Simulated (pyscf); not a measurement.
## Concerted fragmentation: PH₃ (SMILES P) + GeH₃• (SMILES [GeH3]) -> PH₂• (SMILES [PH2]) + H₂ (SMILES [H][H]) + GeH₂ (SMILES [GeH2]) [singlet]

Gas phase, doublet surface, charge 0. Bonds broken: P1–H2, Ge5–H6. Bonds formed: H2–H6. PySCF, gas phase, ωB97X-D3(BJ)/def2-SVP geometries.

Transition state (Å):

```xyz
8

P      0.3091     1.3302    -0.4544
H      0.6246    -0.5374     0.2433
H      0.0499     1.8813     0.8352
H     -1.0758     1.2033    -0.7618
Ge    -0.7071    -1.8769     1.0440
H      0.9000    -1.3134     0.5864
H     -1.3385    -1.5623    -0.3636
H     -1.1082    -0.5227     1.7417
```

One imaginary mode, 697i cm⁻¹; descent along it reached the two sides named, in the forms told below.

```tsv
bond	change	reactant side (Å)	saddle	product side
P1–H2	breaks	1.424	2.018	2.8
Ge5–H6	breaks	1.540	1.763	2.029
H2–H6	forms	2.9	0.892	0.790
```

Electronic energies relative to the separated reactants (eV):

```json
[
 {"level": "ωB97X-D3(BJ)/def2-TZVP", "barrier": "1.67", "reaction energy": "+1.92", "reverse barrier": "-0.24"},
 {"level": "PBE/def2-TZVP", "barrier": "1.21", "reaction energy": "+1.85", "reverse barrier": "-0.64"},
 {"level": "r²SCAN/def2-TZVP", "barrier": "1.39", "reaction energy": "+1.98", "reverse barrier": "-0.58"},
 {"level": "B3LYP-D3(BJ)/def2-TZVP", "barrier": "1.34", "reaction energy": "+1.72", "reverse barrier": "-0.38"},
 {"level": "PBE0-D3(BJ)/def2-TZVP", "barrier": "1.43", "reaction energy": "+1.96", "reverse barrier": "-0.54"},
 {"level": "M06-2X/def2-TZVP", "barrier": "1.72", "reaction energy": "+1.88", "reverse barrier": "-0.17"},
 {"level": "ωB97M-D3(BJ)/def2-TZVP", "barrier": "1.65", "reaction energy": "+1.83", "reverse barrier": "-0.18"},
 {"level": "HF/def2-TZVP", "barrier": "2.34", "reaction energy": "+1.67", "reverse barrier": "0.67"}
]
```

With ωB97M-D3(BJ)/def2-TZVP energies and thermal terms (ideal gas, 1 atm, RRHO with modes under 100 cm⁻¹ raised to 100, one conformer, R ln 2 for chiral ones without a mode under 150 cm⁻¹), in eV:

```
T (K)   ΔH‡   ΔG‡     ΔH     ΔG
-----  ----  ----  -----  -----
298    1.56  1.91  +1.65  +1.26
600    1.60  2.25  +1.69  +0.86
900    1.64  2.56  +1.69  +0.44
1200   1.68  2.86  +1.67  +0.03
```

On the product side the descent ends in a bound adduct, 0.39 eV under the separated species and 0.15 eV under the saddle at ωB97X-D3(BJ)/def2-TZVP. At ωB97X-D3(BJ)/def2-TZVP, B3LYP-D3(BJ), M06-2X, ωB97M-D3(BJ) the saddle lies under the separated products, which points to a path from their complex (located at ωB97X-D3(BJ) alone), and parting the products costs more than the saddle. At PBE, r²SCAN, PBE0-D3(BJ) this geometry lies still further under the separated products. These are single points on another level's saddle, and without the complex's energy at the same level they don't tell whether a reverse barrier from the complex remains. The same reactants have a lower exit, to PH₂• + GeH₄ (barrier +0.28 eV at ωB97M-D3(BJ)/def2-TZVP, against +1.65 eV here). This is the saddle that the search found; another between the same sides may lie lower. Elements up to Kr have no core potential and no relativistic terms here.
